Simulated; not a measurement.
Reaction: H2S2 (SMILES SS) → 2 HS (SMILES [SH], doublet) (the S-S bond breaks)
Each species at its own B3LYP-D3(BJ)/def2-TZVP minimum.

Total energies in hartree. UHF or UKS for unpaired electrons; spin-orbit terms are left out. Correlated methods leave the cores frozen. No relativity.

```tsv
species	HF/cc-pV(T+d)Z	CCSD(T)/cc-pV(T+d)Z	HF/cc-pV(Q+d)Z	CCSD(T)/cc-pV(Q+d)Z	CCSDT(Q)/cc-pV(T+d)Z
1: H2S2 (SMILES SS)	-796.26498	-796.67732	-796.27249	-796.71514	-796.67948
2: HS (SMILES [SH], doublet)	-398.10608	-398.28901	-398.10985	-398.30558	-398.29006
```

Question: Work out the bond dissociation energy (enthalpy at 298 K, B3LYP-D3(BJ) rigid-rotor harmonic-oscillator terms) in kJ/mol: take Hartree-Fock from cc-pV(Q+d)Z, extrapolate the CCSD(T) correlation energy as X^-3 (X = 3, 4), and add CCSDT(Q) - CCSD(T) in cc-pV(T+d)Z. The further terms named in the bracket sum to -0.00387 hartree. 1 hartree = 2625.5 kJ/mol.

Answer: 
Species 1: correlation (64·(-0.44265) - 27·(-0.41234))/37 = -0.46477; step -0.00216; E1 = -796.27249 + (-0.46477) + (-0.00216) = -796.73942
Species 2: correlation (64·(-0.19573) - 27·(-0.18293))/37 = -0.20507; step -0.00105; E2 = -398.10985 + (-0.20507) + (-0.00105) = -398.31597
-1·E1 +2·E2 -0.00387 = 0.10361 hartree = 272.0 kJ/mol.
